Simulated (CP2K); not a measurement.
**C4H10S (1-butanethiol): levels of theory compared**

Aim: a comparison of 3 runs (B3LYP/6-31G*, PBE0/6-31G*, wB97X/6-31G*) of C4H10S (1-butanethiol). 

The calculation is run with CP2K 2026.2.

## 1. The structure to begin with

C4H10S has 15 atoms, charge 0, and is taken as a singlet. As SMILES, `CCCCS`. Geometry: relaxed at PBE0-D4/def2-TZVP. This is one conformer, not always the lowest.

Bond lengths: C1–C2 1.519 Å, C2–C3 1.521 Å, C3–C4 1.516 Å, C4–S5 1.811 Å, C1–H6 1.093 Å, C1–H7 1.092 Å, C1–H8 1.093 Å, C2–H9 1.096 Å, C2–H10 1.096 Å, C3–H11 1.096 Å, C3–H12 1.095 Å, C4–H13 1.094 Å, C4–H14 1.093 Å, S5–H15 1.343 Å. Some angles: C1–C2–C3 112.7°, C2–C3–C4 112.6°, C3–C4–S5 114.4°, C1–C2–H9 109.7°, C1–C2–H10 109.7°, C3–C2–H9 109.4°, C3–C2–H10 109.2°, C2–C1–H6 111.1°, C2–C1–H7 111.5°, C2–C1–H8 111.1°.

## 2. A single-point energy at B3LYP/6-31G(d) (spherical functions) (run 1)

The input, molecule.inp:

```
&FORCE_EVAL
   METHOD QUICKSTEP
   &DFT
      BASIS_SET_FILE_NAME ./6_31gs.basis
      POTENTIAL_FILE_NAME POTENTIAL
      # Quickstep
      &QS
         METHOD GAPW
         EPS_DEFAULT 1.0E-10
      &END QS
      # plane-wave cutoff in Ry
      &MGRID
         CUTOFF 280
         REL_CUTOFF 50
         NGRIDS 4
      &END MGRID
      &POISSON
         PERIODIC NONE
         POISSON_SOLVER MULTIPOLE
      &END POISSON
      # SCF settings
      &SCF
         SCF_GUESS ATOMIC
         EPS_SCF 1.0E-07
         MAX_SCF 150
         ADDED_MOS 10
         &DIAGONALIZATION
            ALGORITHM STANDARD
         &END DIAGONALIZATION
         &MIXING
            METHOD DIRECT_P_MIXING
            ALPHA 0.4
         &END MIXING
      &END SCF
      # functional
      &XC
         &XC_FUNCTIONAL
            &HYB_GGA_XC_B3LYP
            &END HYB_GGA_XC_B3LYP
         &END XC_FUNCTIONAL
         # exact exchange
         &HF
            FRACTION 0.2
            &SCREENING
               EPS_SCHWARZ 1.0E-10
            &END SCREENING
            &MEMORY
               MAX_MEMORY 1050
            &END MEMORY
         &END HF
      &END XC
      # extra output
      &PRINT
         &MOMENTS
            PERIODIC F
            REFERENCE COM
            MAX_MOMENT 1
         &END MOMENTS
         &MO ON
            ENERGIES T
            OCCUPATION_NUMBERS T
            NDIGITS 6
            &EACH
               QS_SCF 0
            &END EACH
            ADD_LAST NUMERIC
         &END MO
         &LOWDIN ON
         &END LOWDIN
         &HIRSHFELD OFF
         &END HIRSHFELD
      &END PRINT
   &END DFT
   &SUBSYS
      &CELL
         ABC 13.1 8.9 9.7
         PERIODIC NONE
      &END CELL
      &COORD
         C     -2.177500     0.034500     0.146000
         C     -0.850100     0.015500    -0.592000
         C      0.344200     0.092700     0.347100
         C      1.667600     0.064700    -0.391700
         S      3.123200     0.226900     0.673800
         H     -2.257200    -0.810900     0.834800
         H     -3.021300    -0.019300    -0.545300
         H     -2.287200     0.949500     0.734500
         H     -0.777800    -0.895400    -1.197500
         H     -0.808900     0.852900    -1.298100
         H      0.307500    -0.744500     1.054000
         H      0.289500     1.004100     0.951200
         H      1.740500     0.912500    -1.078900
         H      1.763200    -0.840700    -0.995600
         H      2.922200    -0.893000     1.387000
      &END COORD
      &TOPOLOGY
         &CENTER_COORDINATES
         &END CENTER_COORDINATES
      &END TOPOLOGY
      &KIND C
         BASIS_SET 6-31Gs
         POTENTIAL ALL
         LEBEDEV_GRID 194
         RADIAL_GRID 100
      &END KIND
      &KIND S
         BASIS_SET 6-31Gs
         POTENTIAL ALL
         LEBEDEV_GRID 194
         RADIAL_GRID 100
      &END KIND
      &KIND H
         BASIS_SET 6-31Gs
         POTENTIAL ALL
         LEBEDEV_GRID 194
         RADIAL_GRID 100
      &END KIND
   &END SUBSYS
&END FORCE_EVAL

&GLOBAL
   PROJECT molecule
   RUN_TYPE ENERGY
   PRINT_LEVEL MEDIUM
&END GLOBAL
```

Launch:

```sh
OMP_NUM_THREADS=1 cp2k.psmp molecule.inp > molecule.out
```

The program printed:

```text
CP2K| version string:                                       CP2K version 2026.2
[...]
 GLOBAL| Method name                                                        CP2K
[...]
 GLOBAL| Run type                                                         ENERGY
[...]
 DFT| Spin restricted Kohn-Sham (RKS) calculation                            RKS
 DFT| Multiplicity                                                             1
[...]
 DFT| Charge                                                                   0
[...]
 FUNCTIONAL| HYB_GGA_XC_B3LYP:
[...]
 QS| Method:                                                                GAPW
[...]
 QS| Density cutoff [a.u.]:                                                140.0
[...]
 QS| Relative density cutoff [a.u.]:                                        25.0
[...]
                             - Atoms:                                         15
[...]
                             - Spherical basis functions:                     94
[...]
 Number of electrons:                                                         50
[...]
     1 P_Mix/Diag. 0.40E+00    6.5     0.45052190      -557.4802356989 -5.57E+02
[...]
    14 DIIS/Diag.  0.40E-07    1.9     0.00000001      -556.6339635572 -1.14E-13
  *** SCF run converged in    14 steps ***
[...]
  Overlap energy of the core charge distribution:               0.00000761599088
  Self energy of the core charge distribution:               -302.49921819373878
  Core Hamiltonian energy:                                   -252.26093894025237
  Hartree energy:                                              89.20061361189398
  Exchange-correlation energy:                                -11.49480302782824
  Hartree-Fock Exchange energy:                                -9.87569779416075
[...]
 ENERGY| Total FORCE_EVAL ( QS ) energy [hartree]           -556.633963557248308
[...]
```

Run time: 32 s. Hardware: 1 thread of Arm Neoverse V1, shared host; peak memory 0.64 GiB.

## 3. A single-point energy at PBE0/6-31G(d) (spherical functions) (run 2)

The input, molecule.xyz:

```xyz
15

C     -2.177500     0.034500     0.146000
C     -0.850100     0.015500    -0.592000
C      0.344200     0.092700     0.347100
C      1.667600     0.064700    -0.391700
S      3.123200     0.226900     0.673800
H     -2.257200    -0.810900     0.834800
H     -3.021300    -0.019300    -0.545300
H     -2.287200     0.949500     0.734500
H     -0.777800    -0.895400    -1.197500
H     -0.808900     0.852900    -1.298100
H      0.307500    -0.744500     1.054000
H      0.289500     1.004100     0.951200
H      1.740500     0.912500    -1.078900
H      1.763200    -0.840700    -0.995600
H      2.922200    -0.893000     1.387000
```

The input, calc.inp:

```
&FORCE_EVAL
  METHOD Quickstep
  &DFT
    BASIS_SET_FILE_NAME ./6_31gs.basis
    POTENTIAL_FILE_NAME POTENTIAL
    &QS
      METHOD GAPW
      EPS_DEFAULT 1.0E-10
    &END QS
    &MGRID
      CUTOFF 280
      REL_CUTOFF 50
      NGRIDS 4
    &END MGRID
    &POISSON
      PERIODIC NONE
      POISSON_SOLVER MULTIPOLE
    &END POISSON
    &SCF
      SCF_GUESS ATOMIC
      EPS_SCF 1.0E-07
      MAX_SCF 80
      ADDED_MOS 5
      &DIAGONALIZATION
        ALGORITHM STANDARD
      &END DIAGONALIZATION
      &MIXING
        METHOD DIRECT_P_MIXING
        ALPHA 0.4
      &END MIXING
    &END SCF
    &XC
      &XC_FUNCTIONAL
        &HYB_GGA_XC_PBEH
        &END HYB_GGA_XC_PBEH
      &END XC_FUNCTIONAL
      &HF
        FRACTION 0.25
        &SCREENING
          EPS_SCHWARZ 1.0E-10
        &END SCREENING
        &MEMORY
          MAX_MEMORY 1050
        &END MEMORY
      &END HF
    &END XC
    &PRINT
      &MOMENTS
        PERIODIC F
        REFERENCE COM
        MAX_MOMENT 1
      &END MOMENTS
      &MO ON
        ENERGIES T
        OCCUPATION_NUMBERS T
        NDIGITS 6
        &EACH
          QS_SCF 0
        &END EACH
        ADD_LAST NUMERIC
      &END MO
      &LOWDIN ON
      &END LOWDIN
      &HIRSHFELD OFF
      &END HIRSHFELD
    &END PRINT
  &END DFT
  &SUBSYS
    &CELL
      ABC 13.1 8.9 9.7
      PERIODIC NONE
    &END CELL
    &TOPOLOGY
      COORD_FILE_NAME molecule.xyz
      COORD_FILE_FORMAT XYZ
      &CENTER_COORDINATES
      &END CENTER_COORDINATES
    &END TOPOLOGY
    &KIND C
      BASIS_SET 6-31Gs
      POTENTIAL ALL
      LEBEDEV_GRID 194
      RADIAL_GRID 100
    &END KIND
    &KIND S
      BASIS_SET 6-31Gs
      POTENTIAL ALL
      LEBEDEV_GRID 194
      RADIAL_GRID 100
    &END KIND
    &KIND H
      BASIS_SET 6-31Gs
      POTENTIAL ALL
      LEBEDEV_GRID 194
      RADIAL_GRID 100
    &END KIND
  &END SUBSYS
&END FORCE_EVAL

&GLOBAL
  PROJECT calc
  RUN_TYPE ENERGY
  PRINT_LEVEL MEDIUM
&END GLOBAL
```

Launch:

```sh
OMP_NUM_THREADS=1 cp2k.psmp -i calc.inp > calc.out 2>&1
```

The program printed:

```text
CP2K| version string:                                       CP2K version 2026.2
[...]
 GLOBAL| Method name                                                        CP2K
[...]
 GLOBAL| Run type                                                         ENERGY
[...]
 DFT| Spin restricted Kohn-Sham (RKS) calculation                            RKS
 DFT| Multiplicity                                                             1
[...]
 DFT| Charge                                                                   0
[...]
 FUNCTIONAL| HYB_GGA_XC_PBEH:
[...]
 QS| Method:                                                                GAPW
[...]
 QS| Density cutoff [a.u.]:                                                140.0
[...]
 QS| Relative density cutoff [a.u.]:                                        25.0
[...]
                             - Atoms:                                         15
[...]
                             - Spherical basis functions:                     94
[...]
 Number of electrons:                                                         50
[...]
     1 P_Mix/Diag. 0.40E+00    6.3     0.45054306      -557.2095398911 -5.57E+02
[...]
    14 DIIS/Diag.  0.63E-07    1.6     0.00000004      -556.2761982938  5.68E-13
  *** SCF run converged in    14 steps ***
[...]
  Overlap energy of the core charge distribution:               0.00000761599088
  Self energy of the core charge distribution:               -302.49921819373878
  Core Hamiltonian energy:                                   -252.39330707690593
  Hartree energy:                                              89.31873443686825
  Exchange-correlation energy:                                -10.82200007683484
  Hartree-Fock Exchange energy:                               -12.34033878866714
[...]
 ENERGY| Total FORCE_EVAL ( QS ) energy [hartree]           -556.276198293803077
[...]
```

Wall time 29 s (1 thread of Arm Neoverse V1, shared host); peak memory 0.64 GiB.

## 4. A single-point energy at wB97X/6-31G(d) (spherical functions) (run 3)

molecule.xyz is that of step 3.

The input, job.inp:

```
&GLOBAL
 PROJECT job
 RUN_TYPE ENERGY
 PRINT_LEVEL MEDIUM
&END GLOBAL

&FORCE_EVAL
 METHOD QUICKSTEP
 &DFT
  BASIS_SET_FILE_NAME ./6_31gs.basis
  POTENTIAL_FILE_NAME POTENTIAL
  &QS
   METHOD GAPW
   EPS_DEFAULT 1.0E-10
  &END QS
  &MGRID
   CUTOFF 280
   REL_CUTOFF 50
   NGRIDS 4
  &END MGRID
  &POISSON
   PERIODIC NONE
   POISSON_SOLVER MULTIPOLE
  &END POISSON
  &SCF
   SCF_GUESS ATOMIC
   EPS_SCF 1.0E-07
   MAX_SCF 80
   ADDED_MOS 3
   &DIAGONALIZATION
    ALGORITHM STANDARD
   &END DIAGONALIZATION
   &MIXING
    METHOD DIRECT_P_MIXING
    ALPHA 0.4
   &END MIXING
  &END SCF
  &XC
   &XC_FUNCTIONAL
    &HYB_GGA_XC_WB97X
    &END HYB_GGA_XC_WB97X
   &END XC_FUNCTIONAL
   &HF
    FRACTION 1.0
    &SCREENING
     EPS_SCHWARZ 1.0E-10
    &END SCREENING
    &INTERACTION_POTENTIAL
     POTENTIAL_TYPE MIX_CL
     SCALE_COULOMB 0.157706
     SCALE_LONGRANGE 0.842294
     OMEGA 0.3
    &END INTERACTION_POTENTIAL
    &MEMORY
     MAX_MEMORY 1050
    &END MEMORY
   &END HF
  &END XC
  &PRINT
   &MOMENTS
    PERIODIC F
    REFERENCE COM
    MAX_MOMENT 1
   &END MOMENTS
   &MO ON
    ENERGIES T
    OCCUPATION_NUMBERS T
    NDIGITS 6
    &EACH
     QS_SCF 0
    &END EACH
    ADD_LAST NUMERIC
   &END MO
   &LOWDIN ON
   &END LOWDIN
   &HIRSHFELD OFF
   &END HIRSHFELD
   &MO_MOLDEN ON
    NDIGITS 8
   &END MO_MOLDEN
  &END PRINT
 &END DFT
 &SUBSYS
  &CELL
   ABC 13.1 8.9 9.7
   PERIODIC NONE
  &END CELL
  &TOPOLOGY
   COORD_FILE_NAME molecule.xyz
   COORD_FILE_FORMAT XYZ
   &CENTER_COORDINATES
   &END CENTER_COORDINATES
  &END TOPOLOGY
  &KIND C
   BASIS_SET 6-31Gs
   POTENTIAL ALL
   LEBEDEV_GRID 194
   RADIAL_GRID 100
  &END KIND
  &KIND S
   BASIS_SET 6-31Gs
   POTENTIAL ALL
   LEBEDEV_GRID 194
   RADIAL_GRID 100
  &END KIND
  &KIND H
   BASIS_SET 6-31Gs
   POTENTIAL ALL
   LEBEDEV_GRID 194
   RADIAL_GRID 100
  &END KIND
 &END SUBSYS
&END FORCE_EVAL
```

Launch:

```sh
OMP_NUM_THREADS=1 cp2k.psmp -i job.inp -o job.out
```

The program printed:

```text
CP2K| version string:                                       CP2K version 2026.2
[...]
 GLOBAL| Method name                                                        CP2K
[...]
 GLOBAL| Run type                                                         ENERGY
[...]
 DFT| Spin restricted Kohn-Sham (RKS) calculation                            RKS
 DFT| Multiplicity                                                             1
[...]
 DFT| Charge                                                                   0
[...]
 FUNCTIONAL| HYB_GGA_XC_WB97X:
[...]
 QS| Method:                                                                GAPW
[...]
 QS| Density cutoff [a.u.]:                                                140.0
[...]
 QS| Relative density cutoff [a.u.]:                                        25.0
[...]
                             - Atoms:                                         15
[...]
                             - Spherical basis functions:                     94
[...]
 Number of electrons:                                                         50
[...]
     1 P_Mix/Diag. 0.40E+00    6.1     0.47302814      -557.9068272874 -5.58E+02
[...]
    16 DIIS/Diag.  0.45E-07    1.4     0.00000005      -556.5692224191  2.27E-13
  *** SCF run converged in    16 steps ***
[...]
  Overlap energy of the core charge distribution:               0.00000761599088
  Self energy of the core charge distribution:               -302.49921819373878
  Core Hamiltonian energy:                                   -252.37516555709050
  Hartree energy:                                              89.30850066825570
  Exchange-correlation energy:                                 -7.73457459671025
  Hartree-Fock Exchange energy:                               -14.38680638868475
[...]
 ENERGY| Total FORCE_EVAL ( QS ) energy [hartree]           -556.569222419056587
[...]
```

Run time: 28 s. Hardware: 1 thread of Arm Neoverse V1, shared host; peak memory 0.64 GiB.

## 5. Overview of the runs

```csv
run,level,iteration cap,added orbitals,energy (Eh),dipole moment (D),HOMO energy (eV),LUMO energy (eV),wall time
1,B3LYP/6-31G* (spherical functions),150,10,-556.633964,1.95,-6.33,0.89,32 s
2,PBE0/6-31G* (spherical functions),80,5,-556.276198,2.01,-6.61,1.13,29 s
3,wB97X/6-31G* (spherical functions),80,3,-556.569222,1.99,-9.05,3.33,28 s
```

## 6. Results

```
            quantity          value
 run 3: total energy  -556.56922 Eh
run 3: dipole moment         1.99 D
  run 3: HOMO energy       -9.05 eV
  run 3: LUMO energy        3.33 eV
run 3: HOMO–LUMO gap       12.38 eV
```

The dipole moment (its size) runs from 1.95 D (B3LYP/6-31G*) to 2.01 D (PBE0/6-31G*). The HOMO–LUMO gap runs from 7.22 eV (B3LYP/6-31G*) to 12.38 eV (wB97X/6-31G*). Totals of different functionals can't be ranked against each other. All runs together took 88 s, the longest 32 s.
